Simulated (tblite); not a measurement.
**GFN1-xTB (GBSA methanol) run of C3H4F2 (SMILES F/C=C/CF)**

What is the adiabatic ionisation energy of C3H4F2 at GFN1-xTB (GBSA methanol)? Input form: a Python script.

The results are computed with tblite 0.8.0.

6 further runs of the same task are left out: 6 set aside as unsound or not needed.

## 1. The molecule

The species is C3H4F2 (9 atoms), meant as a singlet with charge 0. SMILES: `F/C=C/CF`. The shape is that of a GFN2-xTB optimisation. This is one conformer, not always the lowest. The run starts from this shape.

Bond lengths: F1–C2 1.340 Å, C2–C3 1.319 Å, C3–C4 1.492 Å, C4–F5 1.370 Å, C2–H6 1.080 Å, C3–H7 1.079 Å, C4–H8 1.098 Å, C4–H9 1.097 Å. Some angles: F1–C2–C3 121.5°, C2–C3–C4 123.5°, C3–C4–F5 111.9°, F1–C2–H6 112.6°, C3–C2–H6 126.0°, C2–C3–H7 120.9°, C4–C3–H7 115.6°, C3–C4–H8 110.9°, C3–C4–H9 110.8°, F5–C4–H8 106.9°.

## 2. A structure relaxation at GFN1-xTB (GBSA methanol)

molecule.xyz

```xyz
9

F      0.106490     1.712920     1.897720
C      0.084330     1.141770     0.685890
C     -0.028420    -0.164490     0.541730
C     -0.056610    -0.846930    -0.785020
F      0.055160     0.043280    -1.820550
H      0.169070     1.862730    -0.113280
H     -0.107530    -0.812160     1.401370
H     -1.001940    -1.385880    -0.928350
H      0.779440    -1.551250    -0.879520
```

script.py

```python
import json
import numpy as np
from tblite.interface import Calculator
from tblite.interface import symbols_to_numbers
from scipy.optimize import minimize

symbols = list(map(str, np.loadtxt("molecule.xyz", skiprows=2, usecols=0, dtype=str, ndmin=1)))
numbers = np.array(symbols_to_numbers(symbols))
positions = np.loadtxt("molecule.xyz", skiprows=2, usecols=(1, 2, 3), ndmin=2) / 0.529177210903

xtb = Calculator("GFN1-xTB", numbers, positions, charge=0, uhf=0)
xtb.set("verbosity", 0)
xtb.add("gbsa-solvation", "methanol")
last, frames, energies, grads = [None], [], [], []

def fun(x):
    xtb.update(x.reshape(-1, 3))
    last[0] = xtb.singlepoint(last[0])
    return float(last[0].get('energy')), last[0].get('gradient').ravel()

def show(x):
    e, g = fun(x)
    frames.append(x.reshape(-1, 3).tolist())
    energies.append(e)
    grads.append(g.reshape(-1, 3).tolist())
    print(f"{len(energies) - 1:4d} {e:16.9f} {np.abs(g).max():12.3e} {np.linalg.norm(g):12.3e}")

print("step      energy/Eh       max grad     grad norm")
show(positions.ravel())
opt = minimize(fun, positions.ravel(), jac=True, method="BFGS", callback=show, options={"gtol": 0.0001, "maxiter": 500})
print("converged:", opt.success, "-", opt.message)
fun(opt.x)
wfn = last[0]
final = opt.x.reshape(-1, 3)
print("final geometry (angstrom)")
for s, p in zip(symbols, final * 0.529177210903):
    print(f"{s:<2} {p[0]:12.6f} {p[1]:12.6f} {p[2]:12.6f}")
print(f"Energy: {wfn.get('energy') * 627.5095:.8f} kcal/mol")
eps = np.atleast_2d(wfn.get("orbital-energies")) * 27.211386
occ = np.atleast_2d(wfn.get("orbital-occupations"))
filled = occ.sum(axis=0) if eps.shape[0] == 1 else occ[0]
homo = np.nonzero(filled > 0.5)[0].max()
print(f"HOMO {eps[0, homo]:.4f} eV")
if homo + 1 < eps.shape[1]:
    print(f"LUMO {eps[0, homo + 1]:.4f} eV, gap {eps[0, homo + 1] - eps[0, homo]:.4f} eV")
mu = wfn.get("dipole") * 2.541746
print(f"|mu|: {np.linalg.norm(mu):.4f} D, components " + " ".join(f"{c:.4f}" for c in mu))
q = wfn.get("charges")
print("Charges:", " ".join(f"{s}{i + 1}={c:+.4f}" for i, (s, c) in enumerate(zip(symbols, q))))
out = {k: np.asarray(wfn.get(k)).tolist() for k in ("energy", "gradient", "charges", "dipole", "orbital-energies", "orbital-occupations")}
out.update(symbols=symbols, positions=(positions * 0.529177210903).tolist(), final=final.tolist(), frames=frames, step_energies=energies, grads=grads, success=bool(opt.success))
json.dump(out, open("results.json", "w"))
```

The run is started by

```
$ python script.py
```

Log:

```text
step      energy/Eh       max grad     grad norm
   0    -18.758662877    5.964e-03    8.895e-03
   1    -18.758719249    2.518e-03    5.328e-03
   2    -18.758763172    2.432e-03    4.636e-03
   3    -18.758794952    2.558e-03    4.782e-03
   4    -18.758834664    1.796e-03    3.605e-03
   5    -18.758848570    1.366e-03    2.440e-03
   6    -18.758857281    9.798e-04    1.907e-03
   7    -18.758862521    9.790e-04    1.574e-03
   8    -18.758865525    5.301e-04    1.084e-03
   9    -18.758867030    5.283e-04    8.832e-04
  10    -18.758868477    4.463e-04    9.433e-04
  11    -18.758869990    6.260e-04    9.452e-04
  12    -18.758871068    4.201e-04    6.875e-04
  13    -18.758871608    2.076e-04    4.694e-04
  14    -18.758871954    1.845e-04    4.376e-04
  15    -18.758872263    2.633e-04    4.195e-04
  16    -18.758872470    1.899e-04    2.969e-04
  17    -18.758872567    8.565e-05    2.010e-04
converged: True - Optimization terminated successfully.
final geometry (angstrom)
F      0.105366     1.702641     1.890225
C      0.085765     1.141960     0.672366
C     -0.028535    -0.166319     0.543033
C     -0.057502    -0.857375    -0.782047
F      0.055251     0.059584    -1.799693
H      0.171271     1.878554    -0.116122
H     -0.107863    -0.808988     1.410563
H     -1.001585    -1.391852    -0.932866
H      0.777822    -1.558215    -0.885469
Energy: -11771.37074489 kcal/mol
HOMO -12.1404 eV
LUMO -6.8758 eV, gap 5.2646 eV
|mu|: 2.5548 D, components -0.2346 -2.5419 -0.1026
Charges: F1=-0.2712 C2=+0.2222 C3=-0.0963 C4=+0.2111 F5=-0.3105 H6=+0.0533 H7=+0.0742 H8=+0.0586 H9=+0.0586
```

Run time: 0.52 s. Hardware: 1 thread of Arm Neoverse V2, shared host.

Steps, from the record of the run:

| step | energy from the first frame kept (eV) | largest force (eV/Å) |
| --- | --- | --- |
| 0 | 0.0000 | 0.3082 |
| 1 | -0.0015 | 0.1326 |
| 2 | -0.0027 | 0.1269 |
| 3 | -0.0036 | 0.1357 |
| 4 | -0.0047 | 0.0978 |
| 5 | -0.0051 | 0.0767 |
| 6 | -0.0053 | 0.0509 |
| 7 | -0.0054 | 0.0512 |
| 8 | -0.0055 | 0.0312 |
| 9 | -0.0056 | 0.0291 |
| 10 | -0.0056 | 0.0241 |
| 11 | -0.0056 | 0.0325 |
| 12 | -0.0057 | 0.0238 |
| 13 | -0.0057 | 0.0116 |
| 14 | -0.0057 | 0.0116 |
| 15 | -0.0057 | 0.0139 |
| 16 | -0.0057 | 0.0100 |
| 17 | -0.0057 | 0.0047 |

After the run. Bond lengths: F1–C2 1.341 Å, C2–C3 1.320 Å, C3–C4 1.495 Å, C4–F5 1.374 Å, C2–H6 1.082 Å, C3–H7 1.083 Å, C4–H8 1.095 Å, C4–H9 1.095 Å. Some angles: F1–C2–C3 120.3°, C2–C3–C4 123.2°, C3–C4–F5 110.3°, F1–C2–H6 112.1°, C3–C2–H6 127.6°, C2–C3–H7 121.1°, C4–C3–H7 115.8°, C3–C4–H8 111.4°, C3–C4–H9 111.4°, F5–C4–H8 107.1°.

## 3. The doublet cation

input.xyz

```xyz
9

F      0.106490     1.712920     1.897720
C      0.084330     1.141770     0.685890
C     -0.028420    -0.164490     0.541730
C     -0.056610    -0.846930    -0.785020
F      0.055160     0.043280    -1.820550
H      0.169070     1.862730    -0.113280
H     -0.107530    -0.812160     1.401370
H     -1.001940    -1.385880    -0.928350
H      0.779440    -1.551250    -0.879520
```

job.py

```python
import json
import numpy as np
from tblite.interface import Calculator
from tblite.interface import symbols_to_numbers
from scipy.optimize import minimize

symbols = list(map(str, np.loadtxt("input.xyz", skiprows=2, usecols=0, dtype=str, ndmin=1)))
numbers = np.array(symbols_to_numbers(symbols))
positions = np.loadtxt("input.xyz", skiprows=2, usecols=(1, 2, 3), ndmin=2) / 0.5291772

xtb = Calculator("GFN1-xTB", numbers, positions, charge=1, uhf=1)
xtb.set("verbosity", 0)
xtb.add("gbsa-solvation", "methanol")
last, frames, energies, grads = [None], [], [], []

def fun(x):
    xtb.update(x.reshape(-1, 3))
    last[0] = xtb.singlepoint(last[0])
    return float(last[0].get('energy')), last[0].get('gradient').ravel()

def show(x):
    e, g = fun(x)
    frames.append(x.reshape(-1, 3).tolist())
    energies.append(e)
    grads.append(g.reshape(-1, 3).tolist())
    print(f"{len(energies) - 1:4d} {e:16.9f} {np.abs(g).max():12.3e} {np.linalg.norm(g):12.3e}")

print("step      energy/Eh       max grad     grad norm")
show(positions.ravel())
opt = minimize(fun, positions.ravel(), jac=True, method="BFGS", callback=show, options={"gtol": 0.0001, "maxiter": 500})
print("converged:", opt.success, "-", opt.message)
fun(opt.x)
wfn = last[0]
final = opt.x.reshape(-1, 3)
print("final geometry (angstrom)")
for s, p in zip(symbols, final * 0.529177210903):
    print(f"{s:<2} {p[0]:12.6f} {p[1]:12.6f} {p[2]:12.6f}")
print(f"Total energy: {wfn.get('energy') * 2625.4996:.8f} kJ/mol")
eps = np.atleast_2d(wfn.get("orbital-energies")) * 27.211386
occ = np.atleast_2d(wfn.get("orbital-occupations"))
filled = occ.sum(axis=0) if eps.shape[0] == 1 else occ[0]
homo = np.nonzero(filled > 0.5)[0].max()
print(f"HOMO {eps[0, homo]:.4f} eV")
if homo + 1 < eps.shape[1]:
    print(f"LUMO {eps[0, homo + 1]:.4f} eV, gap {eps[0, homo + 1] - eps[0, homo]:.4f} eV")
mu = wfn.get("dipole") * 2.541746
print(f"dipole: {np.linalg.norm(mu):.4f} D, components " + " ".join(f"{c:.4f}" for c in mu))
q = wfn.get("charges")
print("Charges:", " ".join(f"{s}{i + 1}={c:+.4f}" for i, (s, c) in enumerate(zip(symbols, q))))
out = {k: np.asarray(wfn.get(k)).tolist() for k in ("energy", "gradient", "charges", "dipole", "orbital-energies", "orbital-occupations")}
out.update(symbols=symbols, positions=(positions * 0.529177210903).tolist(), final=final.tolist(), frames=frames, step_energies=energies, grads=grads, success=bool(opt.success))
json.dump(out, open("results.json", "w"))
```

The run is started by

```
$ python job.py
```

Log:

```text
step      energy/Eh       max grad     grad norm
   0    -18.267250482    7.142e-02    1.175e-01
   1    -18.273262984    1.666e-02    3.006e-02
   2    -18.273755673    5.616e-03    1.309e-02
   3    -18.273969347    5.124e-03    1.118e-02
   4    -18.274223827    6.762e-03    1.242e-02
   5    -18.274392055    4.847e-03    8.703e-03
   6    -18.274447617    1.825e-03    4.231e-03
   7    -18.274469137    1.423e-03    3.443e-03
   8    -18.274490755    2.229e-03    3.903e-03
   9    -18.274507951    2.052e-03    3.124e-03
  10    -18.274514492    8.437e-04    1.341e-03
  11    -18.274515892    3.270e-04    7.153e-04
  12    -18.274516706    3.366e-04    8.428e-04
  13    -18.274518060    6.183e-04    1.135e-03
  14    -18.274520184    8.701e-04    1.358e-03
  15    -18.274522416    7.732e-04    1.159e-03
  16    -18.274523374    3.749e-04    6.927e-04
  17    -18.274523959    2.240e-04    4.903e-04
  18    -18.274524354    3.200e-04    6.022e-04
  19    -18.274524958    5.175e-04    7.293e-04
  20    -18.274525651    5.221e-04    6.782e-04
  21    -18.274526157    3.074e-04    4.973e-04
  22    -18.274526544    2.860e-04    4.584e-04
  23    -18.274526927    3.075e-04    5.546e-04
  24    -18.274527396    3.506e-04    5.925e-04
  25    -18.274527778    2.831e-04    4.296e-04
  26    -18.274527961    1.361e-04    2.360e-04
  27    -18.274528038    1.064e-04    2.069e-04
  28    -18.274528111    1.157e-04    2.315e-04
  29    -18.274528202    1.467e-04    2.306e-04
  30    -18.274528272    9.392e-05    1.640e-04
converged: True - Optimization terminated successfully.
final geometry (angstrom)
F      0.102147     1.671207     1.870948
C      0.088520     1.180049     0.682746
C     -0.028982    -0.185869     0.524689
C     -0.053806    -0.821918    -0.777753
F      0.051544     0.047662    -1.796594
H      0.174149     1.916523    -0.111121
H     -0.108434    -0.822503     1.400770
H     -0.979054    -1.412900    -0.918494
H      0.753907    -1.572260    -0.875201
Total energy: -47979.76666829 kJ/mol
HOMO -14.1412 eV
LUMO -9.7220 eV, gap 4.4192 eV
dipole: 1.9625 D, components -0.1839 -1.7336 0.9011
Charges: F1=-0.1121 C2=+0.3587 C3=+0.0605 C4=+0.2275 F5=-0.2202 H6=+0.1502 H7=+0.1575 H8=+0.1891 H9=+0.1888
```

Wall time 0.58 s (1 thread of Arm Neoverse V2, shared host).

Step by step:

| step | energy from the first frame kept (eV) | largest force (eV/Å) |
| --- | --- | --- |
| 0 | 0.0000 | 4.0622 |
| 2 | -0.1770 | 0.3176 |
| 4 | -0.1898 | 0.3723 |
| 6 | -0.1958 | 0.1111 |
| 8 | -0.1970 | 0.1329 |
| 10 | -0.1977 | 0.0442 |
| 12 | -0.1977 | 0.0177 |
| 14 | -0.1978 | 0.0451 |
| 16 | -0.1979 | 0.0199 |
| 18 | -0.1979 | 0.0181 |
| 20 | -0.1980 | 0.0271 |
| 22 | -0.1980 | 0.0154 |
| 24 | -0.1980 | 0.0181 |
| 26 | -0.1980 | 0.0070 |
| 28 | -0.1980 | 0.0060 |
| 30 | -0.1980 | 0.0049 |

After the run. Bond lengths: F1–C2 1.286 Å, C2–C3 1.380 Å, C3–C4 1.450 Å, C4–F5 1.344 Å, C2–H6 1.086 Å, C3–H7 1.086 Å, C4–H8 1.107 Å, C4–H9 1.107 Å. Some angles: F1–C2–C3 119.0°, C2–C3–C4 122.6°, C3–C4–F5 113.3°, F1–C2–H6 114.6°, C3–C2–H6 126.4°, C2–C3–H7 119.6°, C4–C3–H7 117.8°, C3–C4–H8 111.3°, C3–C4–H9 111.4°, F5–C4–H8 108.3°.

## 4. What came out

Level: GFN1-xTB (GBSA methanol).

| quantity | value |
| --- | --- |
| singlet C3H4F2: total energy at the end | -18.75887 Eh |
| singlet C3H4F2: dipole moment | 2.55 D |
| singlet C3H4F2: HOMO energy | -12.14 eV |
| singlet C3H4F2: LUMO energy | -6.88 eV |
| singlet C3H4F2: HOMO–LUMO gap | 5.26 eV |
| doublet cation: total energy at the end | -18.27453 Eh |
| doublet cation: HOMO energy (as the program lists it) | -14.14 eV |
| doublet cation: LUMO energy (as the program lists it) | -9.72 eV |
| adiabatic ionisation energy (to the doublet cation, no zero-point term) | 13.180 eV |

xTB total energies overstate such differences by several eV unless an empirical shift is taken off; none is applied here. The adiabatic ionisation energy (to the doublet cation, no zero-point term) is 13.18 eV (304 kcal/mol). The optimisation (singlet C3H4F2) took 17 steps and changed the energy by -0.006 eV. Mulliken charges (singlet C3H4F2) run from -0.31 on F5 to +0.22 on C2. The optimisation (doublet cation) took 30 steps and changed the energy by -0.198 eV. Mulliken charges (doublet cation) run from -0.22 on F5 to +0.36 on C2.
